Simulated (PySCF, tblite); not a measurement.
Complex of fluoromethane and methylamine

A gas-phase complex of fluoromethane and methylamine; neutral, singlet. The structure comes from a short search (6 tight-binding starts) and was relaxed by PBE0-D3(BJ)/def2-SVPD; another way of binding may lie lower. No frequency run checks that it is a minimum.

```
part           name  SMILES  atoms  charge  multiplicity
   1  fluoromethane      CF    1–5       0             1
   2    methylamine      CN   6–12       0             1
```

```xyz
12

C     0.229    0.003   -0.134
F     0.655    1.047   -0.936
H     0.705   -0.927   -0.477
H     0.517    0.220    0.905
H    -0.866   -0.071   -0.208
C     2.667   -1.368   -2.592
N     2.295   -2.390   -1.629
H     2.903   -0.433   -2.064
H     3.527   -1.624   -3.236
H     1.810   -1.150   -3.244
H     2.019   -3.252   -2.087
H     3.067   -2.616   -1.009
```
Atom numbers follow the order of the file, from 1.

Contacts between parts, classed by geometry: H3···N7 2.448 Å (C–H hydrogen bond, 159°).

Interaction energies are complex less parts, with the parts frozen as they stand in it; counterpoise-corrected, in kcal/mol (PySCF).

Problem. Give the interaction energy at each level run.

Solution. 
| level | interaction | superposition error removed |
| --- | --- | --- |
| wB97M-D3(BJ)/def2-TZVPD | -2.46 | -0.12 |
| PBE0-D3(BJ)/def2-TZVPD | -2.62 | -0.10 |
| RI-MP2/def2-TZVPD | -2.10 | -0.62 |

Problem. What holds them together? Decompose the wB97M-D3(BJ)/def2-TZVPD energy: frozen parts, their antisymmetrised product, then relaxation.

Solution. electrostatic -3.6, Pauli repulsion +3.4, orbital relaxation -1.2, dispersion correction -1.1 kcal/mol, which sum to the value before the counterpoise correction; the Pauli term holds the exchange-correlation of the frozen density too. Of the attraction, 60 % is electrostatic, 21 % is orbital relaxation, 19 % is dispersion correction.

The parts were also relaxed and run alone, at the levels used for the complex: shieldings by PBE0/pcSseg-2; core levels by delta-SCF with SCAN, pcX-2 on the ionised atom and pcseg-1 elsewhere, spin-free X2C.

Values alone: C1–H3 bond (Å): 1.099; shielding of H3 (ppm): 27.01; shielding of N7 (ppm): 244.5; shielding of C1 (ppm): 109.4; C1 1s core level (eV): 293.54; F2 1s core level (eV): 692.76; N7 1s core level (eV): 405.10.

Problem. What does binding change?

Solution. 
```
             property   alone  in the complex  change
       C1–H3 bond (Å)   1.099           1.100  +0.001
shielding of H3 (ppm)   27.01           25.42   -1.59
shielding of N7 (ppm)   244.5           241.0    -3.6
shielding of C1 (ppm)   109.4           107.7    -1.7
C1 1s core level (eV)  293.54          292.77   -0.77
F2 1s core level (eV)  692.76          692.22   -0.54
N7 1s core level (eV)  405.10          405.17   +0.07
```

The 5 runs behind this took 3.2 min in all, one thread each of Intel Xeon Platinum 8259CL on a shared host, launched as `OMP_NUM_THREADS=1 python cluster_run.py task.json out`.
